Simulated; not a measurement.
Chalcopyrite AgInSe2, treated with PBEsol (PAW).

Numerical settings: plane-wave cutoff 520 eV, 8×8×8 k mesh, Fermi–Dirac smearing 0.01 eV, no spin polarisation, scalar-relativistic PAW data made under PBE.

Computed at the level's own relaxed cell.

### Question
Predict the lattice parameter a and lattice parameter c.

### Answer

- lattice parameter a: 6.062 Å
- lattice parameter c: 11.881 Å

Note: the gap of the solid is closed in this run; this level leaves the solid without a gap, although one is measured.

Spin–orbit coupling is not included; it can open a gap where bands touch, and shift volumes and moduli.

The computed numbers hold no vibrational or temperature effects.
